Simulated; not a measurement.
## Which is lower?

Two relaxed structures of C₃H₂S, singlet (PBE0-D4/def2-TZVP; forces vanish, vibrations not checked).

A:

```
atom    x (Å)    y (Å)    z (Å)
  S1   0.6957  -1.8061   0.4815
  C2  -0.2634   0.4859  -0.1950
  C3   0.6735  -0.1598   0.5691
  C4  -1.0434   1.1802  -0.8212
  H5  -1.7206   1.7963  -1.3639
  H6   1.7114  -2.0521   1.3394
```

B:

```
atom    x (Å)    y (Å)    z (Å)
  S1   1.7022   0.1810   1.6036
  C2  -0.2562   0.0749  -0.2264
  C3  -1.0803   0.6018  -0.9299
  C4   0.6973  -0.5709   0.5833
  H5  -1.8036   1.0844  -1.5448
  H6   0.7250  -1.6580   0.4824
```

Program: an electronic-structure code. Basis: def2-TZVPP. Cores are frozen in the correlated methods. B3LYP uses VWN-RPA correlation.

Which structure is lower at CCSD(T), and by how much? (An estimate is asked for; the value comes from the calculation.)

The calculation gives: B, by 1.749 eV (electronic energy, against the other). By their contacts, A is C₃H₂S ([CH][C][C][SH]) and B is C₃H₂S (C#CC=S).

All methods give the same order:

| method | E(B) − E(A) (eV) |
| --- | --- |
| PBE-D4 | -1.531 |
| r2SCAN-D4 | -1.528 |
| PBE0-D4 | -1.592 |
| B3LYP-D4 | -1.590 |
| wB97M-V | -1.608 |
| HF | -1.549 |
| MP2 | -1.912 |
| CCSD | -1.745 |
| CCSD(T) | -1.749 |

T1 diagnostic: at most 0.024. The restricted Hartree–Fock reference is unstable towards an unrestricted one at one or more of these structures.

Labels in which every atom is bracketed show which atoms are joined, not bond orders.

For scale, one of the runs: CCSD(T)/def2-TZVPP, 163 basis functions, launched by `dft run in.yaml --threads 2 --pin off --events-out ev --progress --plain --max-ram 4352MiB`. Time: 24 s of wall clock on 2 CPU threads of an Arm Neoverse V1; the host was shared. Peak host memory: 1.2 GiB.
